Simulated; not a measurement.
# Surface energy of the (110) face of fcc Cu at several levels of theory

No measured value is used here.

```
level (code)     value (J/m²)
---------------  ------------
LDA             2.13
PBE             1.57
PBEsol          1.94
r²SCAN          1.84
HSE06           1.52
```

Computed faces are unreconstructed. HSE06: exact exchange on metals is sensitive to the k mesh and can open a false gap. Values are at the level's own equilibrium cell; HSE06 at the r²SCAN cell. The HSE06 slab has 8 layers and the others 12, so the small difference between HSE06 and PBE may come from slab thickness or k mesh and not from the functional. The program's density-functional and Hartree–Fock values are scalar-relativistic unless marked +SOC, with PAW data made under PBE.

The program is a quantum-chemistry and plane-wave code.
